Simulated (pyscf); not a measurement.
**Four-centre exchange: Cl–Zn–Cl + HCl → HCl + Cl–Zn–Cl**

Gas phase, singlet surface, charge 0. Bonds broken: Cl1–Zn2, Cl4–H5. Bonds formed: Cl1–H5, Zn2–Cl4. Single points on ωB97X-D3(BJ)/def2-SVP structures (PySCF, gas phase).

Transition state (Å):

```xyz
5

Cl    -1.1914     0.5122     0.6080
Zn     1.0121     0.1987    -0.0515
Cl     2.9669     0.5424     0.6606
Cl    -0.0640    -0.6916    -1.9057
H     -1.0465    -0.1631    -0.8016
```

One imaginary mode, 645i cm⁻¹; descent along it reached the two sides named, in the forms told below.

| bond | change | reactant side (Å) | saddle | product side |
|---|---|---|---|---|
| Cl1–Zn2 | breaks | 2.143 | 2.321 | 2.6 |
| Cl4–H5 | breaks | 1.297 | 1.570 | 2.501 |
| Cl1–H5 | forms | 2.509 | 1.570 | 1.297 |
| Zn2–Cl4 | forms | 2.6 | 2.321 | 2.143 |

Electronic energies relative to the separated reactants (kJ/mol):

```
level                   barrier  reaction energy  reverse barrier
----------------------  -------  ---------------  ---------------
ωB97X-D3(BJ)/def2-TZVP      4.0              0.0              4.0
PBE/def2-TZVP              -3.5              0.0             -3.5
r²SCAN/def2-TZVP           -7.3              0.0             -7.3
B3LYP-D3(BJ)/def2-TZVP      7.1              0.0              7.1
PBE0-D3(BJ)/def2-TZVP      -2.7              0.0             -2.7
M06-2X/def2-TZVP           -0.2              0.0             -0.2
ωB97M-D3(BJ)/def2-TZVP     15.0              0.0             15.0
HF/def2-TZVP               64.5              0.0             64.5
```

With ωB97M-D3(BJ)/def2-TZVP energies and thermal terms (ideal gas, 1 atm, RRHO with modes under 100 cm⁻¹ raised to 100, one conformer, R ln 2 for chiral ones without a mode under 150 cm⁻¹), in kJ/mol:

```
T (K)  ΔH‡    ΔG‡   ΔH   ΔG
-----  ---  -----  ---  ---
298    6.9   44.9  0.0  0.0
600    6.4   83.7  0.0  0.0
900    7.2  122.2  0.0  0.0
1200   8.2  160.4  0.0  0.0
```

On the reactant side the descent ends in an adduct with a Cl–Zn contact, 32.8 kJ/mol under the separated species and 36.8 kJ/mol under the saddle at ωB97X-D3(BJ)/def2-TZVP. On the product side the descent ends in an adduct with a Cl–Zn contact, 32.7 kJ/mol under the separated species and 36.7 kJ/mol under the saddle at ωB97X-D3(BJ)/def2-TZVP. At PBE, r²SCAN, PBE0-D3(BJ) the saddle lies under the separated reactants, which points to a path from their complex (located at ωB97X-D3(BJ) alone). At PBE, r²SCAN, PBE0-D3(BJ) the saddle lies under the separated products, which points to a path from their complex (located at ωB97X-D3(BJ) alone). What is counted as formed (Cl–Zn) is already present as a longer contact in the reactant adduct; forming that adduct is a step of its own. What is counted as broken (Cl–Zn) persists as a longer contact in the product adduct; parting that adduct is a step of its own. One saddle was located; it need not be the lowest between these sides. Elements up to Kr have no core potential and no relativistic terms here.
